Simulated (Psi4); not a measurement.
# SiH2 (SMILES [H][Si][H]): FNO-QCISD(T)/aug-cc-pVDZ (occ tolerance 1e-06)

What is the energy change on altering one bond length of SiH2 at FNO-QCISD(T)/aug-cc-pVDZ (occ tolerance 1e-06)? 

The calculation is run with Psi4 1.11.

3 further runs of the same task are left out: 3 set aside as unsound or not needed.

### 1 The structure to begin with

The species is SiH2 (3 atoms), meant as a singlet with charge 0. SMILES: `[H][Si][H]`. The shape is that of a GFN2-xTB optimisation.

Bond lengths: Si1–H2 1.486 Å, Si1–H3 1.485 Å. Angles: H2–Si1–H3 97.1°.

### 2 The energy at FNO-QCISD(T)/aug-cc-pVDZ (occ tolerance 1e-06)

File job.inp:

```
memory 1600 MB

molecule {
  0 1
  Si
  H 1 1.485751
  H 1 1.48522 2 97.06744
  units angstrom
  symmetry c1
}

set scf_type pk
set freeze_core true
set occ_tolerance 1e-06

energy("fno-qcisd(t)/aug-cc-pVDZ")
```

Launch:

```sh
$ psi4 -i job.inp -o job.out -n 1
```

job.out:

```text
Psi4 1.11 release

   => Loading Basis Set <=

    Name: AUG-CC-PVDZ
    Role: ORBITAL
    Keyword: BASIS

         ---------------------------------------------------------
                                   SCF
                              RHF Reference
                        1 Threads,   1525 MiB Core
         ---------------------------------------------------------

  ==> Geometry <==

    Molecular point group: c1
    Full point group: Cs

    Geometry (in Angstrom), charge = 0, multiplicity = 1:

       Center              X                  Y                   Z               Mass
    ------------   -----------------  -----------------  -----------------  -----------------
         SI           0.049527886055     0.043784478064     0.000000000000    27.976926534650
         H            0.049527886055    -1.441966521936     0.000000000000     1.007825032230
         H           -1.424407438819     0.226522286106     0.000000000000     1.007825032230

  Running in c1 symmetry.

  Rotational constants: A =      9.26632  B =      6.74963  C =      3.90512 [cm^-1]
  Rotational constants: A = 277797.40397  B = 202348.87326  C = 117072.63881 [MHz]
  Nuclear repulsion =   10.212186708768453

  Charge       = 0
  Multiplicity = 1
  Electrons    = 16
  Nalpha       = 8
  Nbeta        = 8

  ==> Algorithm <==

  SCF Algorithm Type is PK.
  DIIS enabled.
  MOM disabled.
  Fractional occupation disabled.
  Guess Type is SAD.
  Energy threshold   = 1.00e-08
  Density threshold  = 1.00e-08
  Integral threshold = 1.00e-12

  ==> Primary Basis <==

  Basis Set: AUG-CC-PVDZ
    Blend: AUG-CC-PVDZ
    Number of shells: 21
    Number of basis functions: 45
    Number of Cartesian functions: 47
    Spherical Harmonics?: true
    Max angular momentum: 2

  ==> Integral Setup <==

  Using in-core PK algorithm.
   Calculation information:
      Number of atoms:                   3
      Number of AO shells:              21
      Number of primitives:             67
      Number of atomic orbitals:        47
      Number of basis functions:        45

      Integral cutoff                 1.00e-12
      Number of threads:                 1

  Performing in-core PK
  Using 1072260 doubles for integral storage.
  We computed 26796 shell quartets total.
  Whereas there are 26796 unique shell quartets.

  ==> DiskJK: Disk-Based J/K Matrices <==

    J tasked:                  Yes
    K tasked:                  Yes
    wK tasked:                  No
    Memory [MiB]:             1144
    Schwarz Cutoff:          1E-12

  Minimum eigenvalue in the overlap matrix is 1.3124057109E-03.
  Reciprocal condition number of the overlap matrix is 2.3792433476E-04.
    Using symmetric orthogonalization.

  ==> Pre-Iterations <==

  SCF Guess: Superposition of Atomic Densities via on-the-fly atomic UHF (no occupation information).

   -------------------------
    Irrep   Nso     Nmo
   -------------------------
     A         45      45
   -------------------------
    Total      45      45
   -------------------------

  ==> Iterations <==

                        Total Energy        Delta E     RMS |[F,P]|

   @RHF iter SAD:  -289.45844311545306   -2.89458e+02   0.00000e+00
   @RHF iter   1:  -290.00952867891266   -5.51086e-01   1.66714e-03 ADIIS/DIIS
   @RHF iter   2:  -290.01709245727795   -7.56378e-03   4.90210e-04 ADIIS/DIIS
   @RHF iter   3:  -290.01805096576521   -9.58508e-04   1.20813e-04 ADIIS/DIIS
   @RHF iter   4:  -290.01812593886899   -7.49731e-05   2.48560e-05 DIIS
   @RHF iter   5:  -290.01812918643219   -3.24756e-06   2.70265e-06 DIIS
   @RHF iter   6:  -290.01812921859948   -3.21673e-08   4.33752e-07 DIIS
   @RHF iter   7:  -290.01812921956133   -9.61847e-10   1.23684e-07 DIIS
   @RHF iter   8:  -290.01812921965450   -9.31664e-11   1.72319e-08 DIIS
   @RHF iter   9:  -290.01812921965620   -1.70530e-12   1.78763e-09 DIIS
  Energy and wave function converged.

  ==> Post-Iterations <==

    Orbital Energies [Eh]
    ---------------------

    Doubly Occupied:

       1A    -68.803320     2A     -6.148396     3A     -4.252105
       4A     -4.250006     5A     -4.248857     6A     -0.683336
       7A     -0.472419     8A     -0.330310

    Virtual:

       9A     -0.002924    10A      0.043442    11A      0.062429
      12A      0.072149    13A      0.090730    14A      0.093384
      15A      0.146410    16A      0.189622    17A      0.203518
      18A      0.214761    19A      0.216231    20A      0.218322
      21A      0.356549    22A      0.358178    23A      0.364825
      24A      0.391055    25A      0.453167    26A      0.469280
      27A      0.475656    28A      0.489801    29A      0.558264
      30A      0.631006    31A      0.656164    32A      0.707631
      33A      0.712407    34A      0.715993    35A      0.760410
      36A      0.928732    37A      0.982592    38A      1.131464
      39A      1.327182    40A      1.814699    41A      1.911429
      42A      1.945247    43A      2.041872    44A      2.237556
      45A      2.241772

    Final Occupation by Irrep:
              A
    DOCC [     8 ]
    NA   [     8 ]
    NB   [     8 ]

  @RHF Final Energy:  -290.01812921965620

   => Energetics <=

    Nuclear Repulsion Energy =             10.2121867087684528
    One-Electron Energy =                -422.0831350053967412
    Two-Electron Energy =                 121.8528190769720823
    Total Energy =                       -290.0181292196562026

Computation Completed

Properties will be evaluated at   0.000000,   0.000000,   0.000000 [a0]

Properties computed using the SCF density matrix

 Multipole Moments:

 ------------------------------------------------------------------------------------
     Multipole            Electronic (a.u.)      Nuclear  (a.u.)        Total (a.u.)
 ------------------------------------------------------------------------------------

 L = 1.  Multiply by 2.5417464519 to convert [e a0] to [Debye]
 Dipole X            :          1.1162261           -1.2878278           -0.1716018
 Dipole Y            :          0.9873821           -1.1384873           -0.1511052
 Dipole Z            :          0.0000000            0.0000000            0.0000000
 Magnitude           :                                                    0.2286481

 ------------------------------------------------------------------------------------

	total time  =          1 seconds =       0.02 minutes
 MINTS: Wrapper to libmints.

   Calculation information:
      Number of threads:                 1
      Number of atoms:                   3
      Number of AO shells:              21
      Number of SO shells:              21
      Number of primitives:             67
      Number of atomic orbitals:        47
      Number of basis functions:        45

      Number of irreps:                  1
      Integral cutoff                 1.00e-12
      Number of functions per irrep: [  45 ]

 OEINTS: Overlap, kinetic, potential, dipole, and quadrupole integrals
         stored in file 35.

      Computing two-electron integrals...done
      Computed 216842 non-zero two-electron integrals.
        Stored in file 33.

        *******************************************************
        *                                                     *
        *               Frozen Natural Orbitals               *
        *                                                     *
        *******************************************************

        ==> Transform (OV|OV) integrals <==

	Presorting SO-basis two-electron integrals.
	Sorting File: SO Ints (nn|nn) nbuckets = 1
	Constructing frozen core operators
	Starting first half-transformation.
	Sorting half-transformed integrals.
	First half integral transformation complete.
	Starting second half-transformation.
	Two-electron integral transformation complete.

        ==> Build MP2 amplitudes, OPDM, and NOs <==

        OS MP2 correlation energy:            -0.082343734206
        SS MP2 correlation energy:            -0.009810851014
        MP2 correlation energy:               -0.092154585220
      * MP2 total energy:                   -290.110283804877

        Cutoff for significant NO occupancy: 1.000e-06

        No. virtuals per irrep (original):  [  37 ]
        No. virtuals per irrep (truncated): [  36 ]

        Retaining 36 of 37 virtual orbitals.

	total time  =          0 seconds =       0.00 minutes

        ==> Transform all two-electron integrals <==

	Presorting SO-basis two-electron integrals.
	Sorting File: SO Ints (nn|nn) nbuckets = 1
	Constructing frozen core operators
	Starting first half-transformation.
	Sorting half-transformed integrals.
	First half integral transformation complete.
	Starting second half-transformation.
	Two-electron integral transformation complete.

	total time  =          0 seconds =       0.00 minutes

        **********************************************************
        *                                                        *
        *                   CCSD Integral Sort                   *
        *                                                        *
        **********************************************************

        CC integral sort will use                     20.30 mb

        Number of (ab|cd) temporary files:                2
        Number of (ab|ci) temporary files:                3
        Starting temporary file number:                 270

        Initial sort........done.

        Sort (IJ|KL)........done.
        Sort (IJ|KA) 1/2....done.
        Sort (IJ|KA) 2/2....done.
        Sort (IA|JB)........done.
        Sort (IJ|AB)........done.
        Sort (IA|BC) 1/3....done.
        Sort (IA|BC) 2/3....done.
        Sort (IA|BC) 3/3....done.
        Sort (AB|CD) 1/2....done.
        Sort (AB|CD) 2/2....done.

	total time  =          0 seconds =       0.00 minutes

        *****************************************************
        *                                                   *
        *                       QCISD                       *
        *                                                   *
        *****************************************************

  ==> Input parameters <==

        Freeze core orbitals?                 yes
        Use frozen natural orbitals?          yes
        r_convergence:                  1.000e-07
        e_convergence:                  1.000e-06
        Number of DIIS vectors:                 8
        Number of frozen core orbitals:         5
        Number of active occupied orbitals:     3
        Number of active virtual orbitals:     36
        Number of frozen virtual orbitals:      1

  ==> Memory <==

        available memory =                           1525.88 mb
        minimum memory requirements for QCISD =         0.29 mb
        (T) algorithm:                                  0.19 mb (low-memory)
        memory requirements for QCISD(T) =              0.19 mb

  ==> Define tiling <==

        v(ab,cd) diagrams will be evaluated in   1 blocks.
        v(ab,ci) diagrams will be evaluated in   1 blocks over ov2.
        v(ab,ci) diagrams will be evaluated in   1 blocks over ov.

  Allocate cpu memory (     3.67 mb).....done.
  Initialize cpu memory..................done.

  ==> MP4(SDQ) <==

        1st-order doubles amplitudes...............done.
        MP2 energy.................................done.
        MP3 energy.................................done.
        2nd-order singles and doubles amplitudes...done.
        MP4(SD)....................................done.
        MP4(Q).....................................done.

  Begin singles and doubles quadratic ci iterations

   Iter  DIIS          Energy       d(Energy)          |d(T)|     time
      0   0 1   -0.1179016558   -0.1179016558    0.0239375667        0
      1   1 1   -0.1195298205   -0.0016281647    0.0136307155        0
      2   2 1   -0.1212510878   -0.0017212674    0.0083448884        0
      3   3 1   -0.1210685091    0.0001825788    0.0018517247        0
      4   4 1   -0.1210936020   -0.0000250930    0.0004770053        0
      5   5 1   -0.1210958267   -0.0000022246    0.0001441542        0
      6   6 1   -0.1210922843    0.0000035423    0.0000475836        0
      7   7 1   -0.1210923787   -0.0000000944    0.0000143131        0
      8   8 1   -0.1210925725   -0.0000001938    0.0000048660        0
      9   8 2   -0.1210925100    0.0000000625    0.0000011407        0
     10   8 3   -0.1210924892    0.0000000208    0.0000003440        0
     11   8 4   -0.1210924962   -0.0000000070    0.0000001246        0
     12   8 5   -0.1210925021   -0.0000000059    0.0000000298        0

  QCISD iterations converged!

        T1 diagnostic:                         0.013707680709
        D1 diagnostic:                         0.028109581463

        OS MP2 FNO correction:                -0.000000392318
        SS MP2 FNO correction:                -0.000000038963
        MP2 FNO correction:                   -0.000000431281

        OS MP2 correlation energy:            -0.082343734206
        SS MP2 correlation energy:            -0.009810851014
        MP2 correlation energy:               -0.092154585220
      * MP2 total energy:                   -290.110283804877

        OS MP2.5 correlation energy:          -0.092607894394
        SS MP2.5 correlation energy:          -0.010500607370
        MP2.5 correlation energy:             -0.103108501764
      * MP2.5 total energy:                 -290.121237721421

        OS MP3 correlation energy:            -0.102872054582
        SS MP3 correlation energy:            -0.011190363726
        MP3 correlation energy:               -0.114062418308
      * MP3 total energy:                   -290.132191637964

        OS MP4(SDQ) correlation energy:       -0.108062694310
        SS MP4(SDQ) correlation energy:       -0.009554867863
        MP4(SDQ) correlation energy:          -0.119131782746
      * MP4(SDQ) total energy:              -290.137261002402

        OS QCISD correlation energy:          -0.110341980527
        SS QCISD correlation energy:          -0.010750952865
        QCISD correlation energy:             -0.121092933392
      * QCISD total energy:                 -290.139222153048

  Total time for QCISD iterations:       0.04 s (user)
                                         0.03 s (system)
                                            0 s (total)

  Time per iteration:                    0.00 s (user)
                                         0.00 s (system)
                                         0.00 s (total)

	total time  =          0 seconds =       0.00 minutes

        ==> Resort (ov|vv) integrals for low-memory (T) computation <==

        *******************************************************
        *                                                     *
        *                     QCISD(T)                        *
        *                                                     *
        *******************************************************

        Using low-memory algorithm.

        num_threads:                      1
        available memory:        1525.88 mb
        memory requirements:        0.19 mb

        Number of abc combinations: 8436

        Computing (T) correction...

        % complete  total time
              10.0         0 s
              20.0         0 s
              30.0         1 s
              40.0         1 s
              50.0         1 s
              60.0         1 s
              70.0         1 s
              80.0         1 s
              90.0         1 s

        (T) energy                             -0.002589970375

        QCISD(T) correlation energy            -0.123682903767
      * QCISD(T) total energy                -290.141812123423

	total time  =          1 seconds =       0.02 minutes

    Psi4 run time: 0:00:01.29
```

Wall time 1.9 s (1 thread of AMD EPYC 9B45 (Zen 5), shared host); peak memory 0.27 GiB.

(Continued in part 2 of 2.)
